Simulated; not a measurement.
# CH8OSi: reaction (exchange4), part 2 of 4

How high is the barrier for the reaction (exchange4)? Relax the two ends, then run a nudged elastic band between them. Meant to form: Si1–O7, H6–C2; to break: Si1–C2, H6–O7. The start is a guess near the saddle point, from which both ends are pulled out.

RKS revPBE-D4/def2-SVP. Earlier steps stand in the parts before.

## 4. The log goes on: end point A relaxed

The log, continued:

```text
mean field -11084.40881941 eV, -407.3445108313 hartree, gradient 7.2e-6 eV, S^2 0.000000; 0 other end points of the search recorded, 0 dependent functions left out
the calculation of the forces begins
reference -11084.40886406 eV, -407.3445124722 hartree; 18, 18 occupied and 68, 68 virtual orbitals, 961 factors
relax step  15: F+E_penalty+E_count = -11084.87191974 eV  Δ(F+E_penalty+E_count) = +2.009e-3 eV  max|allowed force component| = 5.511e-1 eV/Å  Δτ_max = 0.0995 Å  (27 SCF iters, rejected (line search))
these checks for a lower state are left out or cut short: starts, cluster_reference, orbital_swaps, neighbouring_geometries, increment
961 factors; their error is unknown
mean field -11084.41561220 eV, -407.3447604615 hartree, gradient 1.5e-5 eV, S^2 0.000000; 0 other end points of the search recorded, 0 dependent functions left out
the calculation of the forces begins
reference -11084.41565646 eV, -407.3447620880 hartree; 18, 18 occupied and 68, 68 virtual orbitals, 961 factors
relax step  16: F+E_penalty+E_count = -11084.87679147 eV  Δ(F+E_penalty+E_count) = -2.862e-3 eV  max|allowed force component| = 2.536e-2 eV/Å  Δτ_max = 0.0498 Å  (27 SCF iters, accepted)
these checks for a lower state are left out or cut short: starts, cluster_reference, orbital_swaps, neighbouring_geometries, increment
961 factors; their error is unknown
mean field evaluation 128: about -11084.4175 eV, gradient 5.6e-4 eV
mean field -11084.41753727 eV, -407.3448312065 hartree, gradient 1.6e-5 eV, S^2 0.000000; 0 other end points of the search recorded, 0 dependent functions left out
the calculation of the forces begins
reference -11084.41758171 eV, -407.3448328397 hartree; 18, 18 occupied and 68, 68 virtual orbitals, 961 factors
relax step  17: F+E_penalty+E_count = -11084.87773998 eV  Δ(F+E_penalty+E_count) = -9.485e-4 eV  max|allowed force component| = 1.227e-1 eV/Å  Δτ_max = 0.0550 Å  (27 SCF iters, accepted)
these checks for a lower state are left out or cut short: starts, cluster_reference, orbital_swaps, neighbouring_geometries, increment
961 factors; their error is unknown
mean field -11084.41640961 eV, -407.3447897657 hartree, gradient 1.5e-5 eV, S^2 0.000000; 0 other end points of the search recorded, 0 dependent functions left out
the calculation of the forces begins
reference -11084.41645407 eV, -407.3447913999 hartree; 18, 18 occupied and 68, 68 virtual orbitals, 961 factors
relax step  18: F+E_penalty+E_count = -11084.87803691 eV  Δ(F+E_penalty+E_count) = -2.969e-4 eV  max|allowed force component| = 6.865e-2 eV/Å  Δτ_max = 0.0246 Å  (27 SCF iters, accepted)
these checks for a lower state are left out or cut short: starts, cluster_reference, orbital_swaps, neighbouring_geometries, increment
961 factors; their error is unknown
mean field -11084.41865634 eV, -407.3448723315 hartree, gradient 1.5e-5 eV, S^2 0.000000; 0 other end points of the search recorded, 0 dependent functions left out
the calculation of the forces begins
reference -11084.41870079 eV, -407.3448739653 hartree; 18, 18 occupied and 68, 68 virtual orbitals, 961 factors
relax step  19: F+E_penalty+E_count = -11084.87787768 eV  Δ(F+E_penalty+E_count) = +1.592e-4 eV  max|allowed force component| = 1.394e-1 eV/Å  Δτ_max = 0.0486 Å  (27 SCF iters, rejected (line search))
these checks for a lower state are left out or cut short: starts, cluster_reference, orbital_swaps, neighbouring_geometries, increment
961 factors; their error is unknown
mean field -11084.41795647 eV, -407.3448466119 hartree, gradient 1.5e-5 eV, S^2 0.000000; 0 other end points of the search recorded, 0 dependent functions left out
the calculation of the forces begins
reference -11084.41800093 eV, -407.3448482456 hartree; 18, 18 occupied and 68, 68 virtual orbitals, 961 factors
relax step  20: F+E_penalty+E_count = -11084.87822350 eV  Δ(F+E_penalty+E_count) = -1.866e-4 eV  max|allowed force component| = 6.363e-2 eV/Å  Δτ_max = 0.0242 Å  (27 SCF iters, accepted)
these checks for a lower state are left out or cut short: starts, cluster_reference, orbital_swaps, neighbouring_geometries, increment
961 factors; their error is unknown
mean field -11084.41846232 eV, -407.3448652016 hartree, gradient 2.7e-5 eV, S^2 0.000000; 0 other end points of the search recorded, 0 dependent functions left out
the calculation of the forces begins
reference -11084.41850678 eV, -407.3448668354 hartree; 18, 18 occupied and 68, 68 virtual orbitals, 961 factors
relax step  21: F+E_penalty+E_count = -11084.87815696 eV  Δ(F+E_penalty+E_count) = +6.654e-5 eV  max|allowed force component| = 3.884e-2 eV/Å  Δτ_max = 0.0057 Å  (21 SCF iters, rejected (line search))
these checks for a lower state are left out or cut short: starts, cluster_reference, orbital_swaps, neighbouring_geometries, increment
961 factors; their error is unknown
mean field evaluation 160: about -11084.4180 eV, gradient 5.7e-5 eV
mean field -11084.41803666 eV, -407.3448495588 hartree, gradient 7.6e-6 eV, S^2 0.000000; 0 other end points of the search recorded, 0 dependent functions left out
the calculation of the forces begins
reference -11084.41808111 eV, -407.3448511924 hartree; 18, 18 occupied and 68, 68 virtual orbitals, 961 factors
relax step  22: F+E_penalty+E_count = -11084.87827444 eV  Δ(F+E_penalty+E_count) = -5.094e-5 eV  max|allowed force component| = 3.271e-2 eV/Å  Δτ_max = 0.0028 Å  (22 SCF iters, accepted)
these checks for a lower state are left out or cut short: starts, cluster_reference, orbital_swaps, neighbouring_geometries, increment
961 factors; their error is unknown
mean field -11084.41880664 eV, -407.3448778549 hartree, gradient 1.5e-5 eV, S^2 0.000000; 0 other end points of the search recorded, 0 dependent functions left out
the calculation of the forces begins
reference -11084.41885116 eV, -407.3448794911 hartree; 18, 18 occupied and 68, 68 virtual orbitals, 961 factors
relax step  23: F+E_penalty+E_count = -11084.87830959 eV  Δ(F+E_penalty+E_count) = -3.515e-5 eV  max|allowed force component| = 1.624e-2 eV/Å  Δτ_max = 0.0161 Å  (28 SCF iters, accepted)
961 factors; their error is unknown
mean field -11084.41880664 eV, -407.3448778549 hartree, gradient 1.5e-5 eV, S^2 0.000000; 1 other end points of the search recorded, 0 dependent functions left out
the calculation of the forces begins
reference -11084.41885116 eV, -407.3448794911 hartree; 18, 18 occupied and 68, 68 virtual orbitals, 961 factors
Total energy: -11084.87835411 eV, -407.3617659131 hartree
Atom 0 at    -1.013597     0.710031     0.395807 Å, force    -0.001164     0.000350    -0.001779 eV/Å
Atom 1 at     0.096320    -0.662024     1.094800 Å, force     0.003862     0.001926    -0.006484 eV/Å
Atom 2 at    -1.713677     0.262104    -0.858330 Å, force     0.002571     0.000799     0.002086 eV/Å
Atom 3 at    -2.083720     1.037974     1.410967 Å, force    -0.000896     0.001359     0.000727 eV/Å
Atom 4 at    -0.239839     1.971341     0.133319 Å, force    -0.000528    -0.002843    -0.000320 eV/Å
Atom 5 at     2.017836     0.081883    -1.674950 Å, force    -0.009810     0.003531    -0.001665 eV/Å
Atom 6 at     1.094809     0.168734    -1.978861 Å, force     0.006577    -0.016240    -0.000973 eV/Å
Atom 7 at    -0.492306    -1.573299     1.325421 Å, force    -0.000591    -0.001058     0.001255 eV/Å
Atom 8 at     0.869103    -0.916430     0.344553 Å, force    -0.002473     0.000228     0.000876 eV/Å
Atom 9 at     0.599847    -0.331674     2.026069 Å, force     0.000019    -0.001063     0.002516 eV/Å
Atom 10 at     0.865021    -0.748740    -2.218994 Å, force     0.002434     0.013012     0.003761 eV/Å
Dipole moment:     0.405090    -0.415908    -0.070314 e Å
```

Run time: 21 s. Hardware: 2 threads of Intel Xeon Platinum 8488C (Sapphire Rapids), shared host; peak memory 0.14 GiB.

Step by step:

```
step  energy from step 1 (eV)  largest force component (eV/Å)
   1                   0.0000                          0.3961
   2                  -0.0285                          0.3465
  3x                   0.0305                          1.8504
   4                  -0.0298                          0.7313
   5                  -0.0421                          0.2131
   6                  -0.0448                          0.3829
   7                  -0.0518                          0.1219
   8                  -0.0688                          0.0858
  9x                  -0.0648                          0.4840
  10                  -0.0776                          0.0482
  11                  -0.0841                          0.1180
 12x                  -0.0830                          0.5391
  13                  -0.0900                          0.0635
  14                  -0.0934                          0.1229
 15x                  -0.0914                          0.5511
  16                  -0.0963                          0.0254
  17                  -0.0973                          0.1227
  18                  -0.0976                          0.0686
 19x                  -0.0974                          0.1394
  20                  -0.0977                          0.0636
 21x                  -0.0977                          0.0388
  22                  -0.0978                          0.0327
  23                  -0.0978                          0.0162
```

Step 1 is the start. 6 steps were tried and not accepted (marked x).

After: Bond lengths: Si1–C2 1.898 Å, Si1–H3 1.505 Å, Si1–H4 1.511 Å, Si1–H5 1.503 Å, H6–O7 0.976 Å, C2–H8 1.109 Å, C2–H9 1.107 Å, C2–H10 1.109 Å, O7–H11 0.976 Å. Angles: Si1–C2–H8 111.1°, Si1–C2–H9 109.0°, Si1–C2–H10 111.1°, H8–C2–H9 108.8°, H8–C2–H10 108.1°, H9–C2–H10 108.7°, C2–Si1–H3 111.3°, C2–Si1–H4 108.9°, C2–Si1–H5 111.7°, H3–Si1–H4 107.2°, H3–Si1–H5 110.1°, H4–Si1–H5 107.4°, H6–O7–H11 102.5°.

## 5. Pulling towards end B

Springs on the bonds that form and break draw the guess towards this end; the thresholds are loose.

Contents of input.yaml:

```yaml
crystal:
  periodic: [false, false, false]
  atoms:
    - { symbol: Si, position_ang: [-0.7853, 0.7426, -0.1142] }
    - { symbol: C, position_ang: [0.4188, -0.7761, 0.8715] }
    - { symbol: H, position_ang: [-1.6537, 0.1199, -1.1091] }
    - { symbol: H, position_ang: [-1.7115, 0.8457, 1.049] }
    - { symbol: H, position_ang: [-0.2441, 2.0903, -0.1364] }
    - { symbol: H, position_ang: [0.8369, -0.3064, -0.3773] }
    - { symbol: O, position_ang: [0.7947, 0.4318, -1.4158] }
    - { symbol: H, position_ang: [-0.3946, -1.1388, 1.4904] }
    - { symbol: H, position_ang: [0.8615, -1.6935, 0.4676] }
    - { symbol: H, position_ang: [1.1365, -0.302, 1.5334] }
    - { symbol: H, position_ang: [0.7406, -0.0136, -2.2593] }
basis:
  gaussian: { orbitals: def2-SVP }
hamiltonian:
  xc: revpbe
  dispersion: d4
relax:
  f_tol: 0.15
  max_steps: 25
  restrain:
    - { distance: [0, 6], at: 1.77, k: 30.0 }
    - { distance: [5, 1], at: 1.07, k: 30.0 }
    - { distance: [0, 1], at: 3.17, k: 30.0 }
    - { distance: [5, 6], at: 2.27, k: 30.0 }
```

Launch:

```sh
$ dft run input.yaml --threads 2 --pin off --max-ram 3072MiB --backend cpu --events-out ev --progress --plain --runs-dir out
```

Output (excerpt; [...] marks lines left out):

```text
Warning: RAYON_NUM_THREADS=2 ignored (pool sized by the plan → 2); use --threads N
[...]
Functional definition: revPBE
[...]
961 factors; their error is unknown
[...]
mean field -11082.20246647 eV, -407.2634288561 hartree, gradient 2.0e-5 eV, S^2 0.000000; 0 other end points of the search recorded, 0 dependent functions left out
[...]
reference -11082.20251075 eV, -407.2634304833 hartree; 18, 18 occupied and 68, 68 virtual orbitals, 961 factors
[...]
  distance Si 0 - O 6 = 1.7390 Å
  distance H 5 - C 1 = 1.0849 Å
  distance Si 0 - C 1 = 3.2027 Å
  distance H 5 - O 6 = 2.2639 Å
[...]
961 factors; their error is unknown
mean field -11084.85473549 eV, -407.3608979447 hartree, gradient 1.8e-5 eV, S^2 0.000000; 0 other end points of the search recorded, 0 dependent functions left out
[...]
reference -11084.85477903 eV, -407.3608995451 hartree; 18, 18 occupied and 68, 68 virtual orbitals, 961 factors
```

## 6. The log goes on: pulled along the bonds that form and break, towards end B

Output, continued:

```text
relax step  10: F+E_penalty+E_count = -11085.34671465 eV  Δ(F+E_penalty+E_count) = -5.936e-2 eV  max|allowed force component| = 9.686e-1 eV/Å  E_restraint = 0.03308770 eV  max|allowed force component, restraints' pulls added| = 3.213e-1 eV/Å  Δτ_max = 0.1996 Å  (26 SCF iters, accepted)
  distance Si 0 - O 6 = 1.7383 Å
  distance H 5 - C 1 = 1.0883 Å
  distance Si 0 - C 1 = 3.1994 Å
  distance H 5 - O 6 = 2.2687 Å
these checks for a lower state are left out or cut short: starts, cluster_reference, orbital_swaps, neighbouring_geometries, increment
961 factors; their error is unknown
mean field -11084.90719739 eV, -407.3628258840 hartree, gradient 1.6e-5 eV, S^2 0.000000; 0 other end points of the search recorded, 0 dependent functions left out
the calculation of the forces begins
reference -11084.90724077 eV, -407.3628274782 hartree; 18, 18 occupied and 68, 68 virtual orbitals, 961 factors
relax step  11: F+E_penalty+E_count = -11085.39992663 eV  Δ(F+E_penalty+E_count) = -5.321e-2 eV  max|allowed force component| = 8.526e-1 eV/Å  E_restraint = 0.03173387 eV  max|allowed force component, restraints' pulls added| = 2.265e-1 eV/Å  Δτ_max = 0.1953 Å  (25 SCF iters, accepted)
  distance Si 0 - O 6 = 1.7376 Å
  distance H 5 - C 1 = 1.0893 Å
  distance Si 0 - C 1 = 3.1963 Å
  distance H 5 - O 6 = 2.2692 Å
these checks for a lower state are left out or cut short: starts, cluster_reference, orbital_swaps, neighbouring_geometries, increment
961 factors; their error is unknown
mean field evaluation 96: about -11084.9363 eV, gradient 1.7e-5 eV
mean field -11084.93627887 eV, -407.3638946088 hartree, gradient 1.7e-5 eV, S^2 0.000000; 0 other end points of the search recorded, 0 dependent functions left out
the calculation of the forces begins
reference -11084.93632195 eV, -407.3638961918 hartree; 18, 18 occupied and 68, 68 virtual orbitals, 961 factors
relax step  12: F+E_penalty+E_count = -11085.43068589 eV  Δ(F+E_penalty+E_count) = -3.076e-2 eV  max|allowed force component| = 8.797e-1 eV/Å  E_restraint = 0.02903072 eV  max|allowed force component, restraints' pulls added| = 5.610e-1 eV/Å  Δτ_max = 0.1944 Å  (25 SCF iters, accepted)
  distance Si 0 - O 6 = 1.7374 Å
  distance H 5 - C 1 = 1.0913 Å
  distance Si 0 - C 1 = 3.1905 Å
  distance H 5 - O 6 = 2.2710 Å
these checks for a lower state are left out or cut short: starts, cluster_reference, orbital_swaps, neighbouring_geometries, increment
961 factors; their error is unknown
mean field -11084.97012780 eV, -407.3651385340 hartree, gradient 1.8e-5 eV, S^2 0.000000; 0 other end points of the search recorded, 0 dependent functions left out
the calculation of the forces begins
reference -11084.97017106 eV, -407.3651401239 hartree; 18, 18 occupied and 68, 68 virtual orbitals, 961 factors
relax step  13: F+E_penalty+E_count = -11085.46470407 eV  Δ(F+E_penalty+E_count) = -3.402e-2 eV  max|allowed force component| = 7.479e-1 eV/Å  E_restraint = 0.02509712 eV  max|allowed force component, restraints' pulls added| = 2.219e-1 eV/Å  Δτ_max = 0.1996 Å  (26 SCF iters, accepted)
  distance Si 0 - O 6 = 1.7381 Å
  distance H 5 - C 1 = 1.0901 Å
  distance Si 0 - C 1 = 3.1855 Å
  distance H 5 - O 6 = 2.2733 Å
these checks for a lower state are left out or cut short: starts, cluster_reference, orbital_swaps, neighbouring_geometries, increment
961 factors; their error is unknown
mean field -11084.98014397 eV, -407.3655066215 hartree, gradient 2.3e-5 eV, S^2 0.000000; 0 other end points of the search recorded, 0 dependent functions left out
the calculation of the forces begins
reference -11084.98018740 eV, -407.3655082177 hartree; 18, 18 occupied and 68, 68 virtual orbitals, 961 factors
relax step  14: F+E_penalty+E_count = -11085.47299956 eV  Δ(F+E_penalty+E_count) = -8.295e-3 eV  max|allowed force component| = 7.957e-1 eV/Å  E_restraint = 0.02832830 eV  max|allowed force component, restraints' pulls added| = 2.918e-1 eV/Å  Δτ_max = 0.1949 Å  (25 SCF iters, accepted)
  distance Si 0 - O 6 = 1.7385 Å
  distance H 5 - C 1 = 1.0961 Å
  distance Si 0 - C 1 = 3.1826 Å
  distance H 5 - O 6 = 2.2774 Å
these checks for a lower state are left out or cut short: starts, cluster_reference, orbital_swaps, neighbouring_geometries, increment
961 factors; their error is unknown
mean field -11084.98530220 eV, -407.3656961830 hartree, gradient 1.2e-5 eV, S^2 0.000000; 0 other end points of the search recorded, 0 dependent functions left out
the calculation of the forces begins
reference -11084.98534571 eV, -407.3656977818 hartree; 18, 18 occupied and 68, 68 virtual orbitals, 961 factors
relax step  15: F+E_penalty+E_count = -11085.47674948 eV  Δ(F+E_penalty+E_count) = -3.750e-3 eV  max|allowed force component| = 7.916e-1 eV/Å  E_restraint = 0.02328627 eV  max|allowed force component, restraints' pulls added| = 1.075e-1 eV/Å  Δτ_max = 0.1854 Å  (27 SCF iters, accepted)
  distance Si 0 - O 6 = 1.7380 Å
  distance H 5 - C 1 = 1.0874 Å
  distance Si 0 - C 1 = 3.1847 Å
  distance H 5 - O 6 = 2.2728 Å
961 factors; their error is unknown
mean field evaluation 128: about -11084.9853 eV, gradient 1.4e-1 eV
mean field -11084.98530220 eV, -407.3656961830 hartree, gradient 1.4e-5 eV, S^2 0.000000; 1 other end points of the search recorded, 0 dependent functions left out
the calculation of the forces begins
reference -11084.98534571 eV, -407.3656977818 hartree; 18, 18 occupied and 68, 68 virtual orbitals, 961 factors
Total energy: -11085.47679299 eV, -407.3837581362 hartree
Atom 0 at    -0.732049     1.237884    -0.500347 Å, force     0.487281     0.131282    -0.791621 eV/Å
Atom 1 at     0.604557    -1.266768     0.942798 Å, force    -0.011588    -0.618349     0.510287 eV/Å
Atom 2 at    -1.774460     0.162314    -0.636255 Å, force    -0.007809    -0.033505     0.003404 eV/Å
Atom 3 at    -0.363503     1.430837     0.940900 Å, force     0.090565    -0.008196    -0.074671 eV/Å
Atom 4 at    -1.328795     2.526229    -0.999856 Å, force    -0.011953     0.027161     0.020256 eV/Å
Atom 5 at     1.040991    -0.616033     0.188732 Å, force     0.228414     0.261991    -0.399493 eV/Å
Atom 6 at     0.659367     0.880576    -1.478591 Å, force    -0.730366     0.181583     0.516198 eV/Å
Atom 7 at    -0.480690    -1.386105     0.780217 Å, force    -0.048727    -0.017435    -0.011871 eV/Å
Atom 8 at     1.086995    -2.262004     0.894425 Å, force     0.003124    -0.024856     0.017818 eV/Å
Atom 9 at     0.773626    -0.827806     1.940819 Å, force     0.008576     0.010904     0.107488 eV/Å
Atom 10 at     0.513763     0.120775    -2.073041 Å, force    -0.007517     0.089420     0.102204 eV/Å
Dipole moment:    -0.142664    -0.221670    -0.076922 e Å
```

Wall time 14 s (2 threads of Intel Xeon Platinum 8488C (Sapphire Rapids), shared host); peak memory 0.14 GiB.

Step by step:

| step | energy from step 1 (eV) | largest force component (eV/Å) |
| --- | --- | --- |
| 1 | 0.0000 | 2.2470 |
| 2 | 0.7341 | 2.5823 |
| 3 | 0.8251 | 3.8606 |
| 4 | 0.1005 | 2.5378 |
| 5 | -1.0196 | 1.0735 |
| 6 | -1.7243 | 0.7791 |
| 7 | -2.1667 | 0.9126 |
| 8 | -2.4210 | 1.1506 |
| 9 | -2.5254 | 1.1206 |
| 10 | -2.5848 | 0.9686 |
| 11 | -2.6380 | 0.8526 |
| 12 | -2.6687 | 0.8797 |
| 13 | -2.7027 | 0.7479 |
| 14 | -2.7110 | 0.7957 |
| 15 | -2.7148 | 0.7916 |

Step 1 is the start. Energies and forces in the table leave out the springs, which the log lists apart; the run stops on the force with the springs' pull added.

After: Bond lengths: Si1–H3 1.504 Å, Si1–H4 1.500 Å, Si1–H5 1.505 Å, C2–H6 1.087 Å, Si1–O7 1.738 Å, C2–H8 1.104 Å, C2–H9 1.107 Å, C2–H10 1.103 Å, O7–H11 0.976 Å. Angles: H3–Si1–H4 110.4°, H3–Si1–H5 107.9°, H3–Si1–O7 110.9°, H4–Si1–H5 107.8°, H4–Si1–O7 111.7°, H5–Si1–O7 107.9°, H6–C2–H8 110.9°, H6–C2–H9 109.4°, H6–C2–H10 109.1°, H8–C2–H9 109.0°, H8–C2–H10 109.1°, H9–C2–H10 109.3°, Si1–O7–H11 112.6°.

Pairs that crossed the distance rule for bonds on the way: came closer C2–H6; moved apart Si1–C2.

## 7. Relaxing end B

It starts where the restrained run ended.

Contents of input.yaml:

```yaml
crystal:
  periodic: [false, false, false]
  atoms:
    - { symbol: Si, position_ang: [-0.732049, 1.237884, -0.500347] }
    - { symbol: C, position_ang: [0.604557, -1.266768, 0.942798] }
    - { symbol: H, position_ang: [-1.77446, 0.162314, -0.636255] }
    - { symbol: H, position_ang: [-0.363503, 1.430837, 0.9409] }
    - { symbol: H, position_ang: [-1.328795, 2.526229, -0.999856] }
    - { symbol: H, position_ang: [1.040991, -0.616033, 0.188732] }
    - { symbol: O, position_ang: [0.659367, 0.880576, -1.478591] }
    - { symbol: H, position_ang: [-0.48069, -1.386105, 0.780217] }
    - { symbol: H, position_ang: [1.086995, -2.262004, 0.894425] }
    - { symbol: H, position_ang: [0.773626, -0.827806, 1.940819] }
    - { symbol: H, position_ang: [0.513763, 0.120775, -2.073041] }
basis:
  gaussian: { orbitals: def2-SVP }
hamiltonian:
  xc: revpbe
  dispersion: d4
relax:
  f_tol: 0.03
  max_steps: 50
output:
  orbitals: {}
```

Launch:

```sh
$ dft run input.yaml --threads 2 --pin off --max-ram 3072MiB --backend cpu --events-out ev --progress --plain --runs-dir out
```

Output (excerpt; [...] marks lines left out):

```text
Warning: RAYON_NUM_THREADS=2 ignored (pool sized by the plan → 2); use --threads N
[...]
Functional definition: revPBE
[...]
961 factors; their error is unknown
[...]
mean field -11084.98529041 eV, -407.3656957498 hartree, gradient 7.4e-5 eV, S^2 0.000000; 0 other end points of the search recorded, 0 dependent functions left out
[...]
reference -11084.98533294 eV, -407.3656973126 hartree; 18, 18 occupied and 68, 68 virtual orbitals, 961 factors
[...]
relax step  13: F+E_penalty+E_count = -11085.63195177 eV  Δ(F+E_penalty+E_count) = -2.175e-4 eV  max|allowed force component| = 4.540e-2 eV/Å  Δτ_max = 0.0977 Å  (27 SCF iters, accepted)
[...]
relax step  15: F+E_penalty+E_count = -11085.63279077 eV  Δ(F+E_penalty+E_count) = -5.430e-4 eV  max|allowed force component| = 5.657e-2 eV/Å  Δτ_max = 0.0526 Å  (27 SCF iters, accepted)
[...]
relax step  16: F+E_penalty+E_count = -11085.63308360 eV  Δ(F+E_penalty+E_count) = -2.928e-4 eV  max|allowed force component| = 1.151e-1 eV/Å  Δτ_max = 0.0901 Å  (27 SCF iters, accepted)
```

[end of part 2 of 4]
